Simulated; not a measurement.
Input file for the program: R-PBE0/def2-TZVPPD on CH4O (SMILES CO). Files ending in .json are basis or fitting sets from the Basis Set Exchange.

Input:
```yaml
crystal:
  periodic: [false, false, false]
  atoms:
    - {symbol: C, position_ang: [0.73665814, 0.27660955, 0.26199625]}
    - {symbol: O, position_ang: [0.50165710, -0.91355932, 0.98111675]}
    - {symbol: H, position_ang: [-0.19378940, 0.76657654, -0.05503265]}
    - {symbol: H, position_ang: [1.30308861, 0.02065086, -0.63455461]}
    - {symbol: H, position_ang: [1.32656423, 1.00478854, 0.83584063]}
    - {symbol: H, position_ang: [0.00761938, -0.68724467, 1.79612594]}
basis:
  gaussian:
    orbitals: def2-TZVPPD.json
hamiltonian:
  xc: {name: PBE0}
scf: {lower_state_search: off}
```

It printed:

```
WARN dft: RAYON_NUM_THREADS=1 ignored (pool sized by the plan → 1); use --threads N
Functional definition: PBE0
these checks for a lower state are left out or cut short: stability, starts, cluster_reference, orbital_swaps, neighbouring_geometries, increment
integrals: 0.03 GiB planned
594 factors; their error is unknown
mean field: 0.42 GiB planned
mean field evaluation 1: about -3142.3065 eV, gradient 4.8e1 eV
mean field evaluation 2: about -3138.1365 eV, gradient 6.8e1 eV
mean field evaluation 4: about -3146.7454 eV, gradient 2.5e0 eV
mean field evaluation 8: about -3146.7528 eV, gradient 3.5e-2 eV
mean field -3146.75275796 eV, -115.6410309093 hartree, gradient 4.1e-6 eV, S^2 0.000000; 0 other end points of the search recorded, 0 dependent functions left out
reference -3146.75278806 eV, -115.6410320154 hartree; 9, 9 occupied and 136, 136 virtual orbitals, 594 factors
Total energy: -3146.75278806 eV, -115.6410320154 hartree
Checks for a lower state left out: stability, starts, cluster_reference, orbital_swaps, neighbouring_geometries, increment
```

The calculation finished and met its thresholds.

Cost: around 1.3 core-seconds (rough).
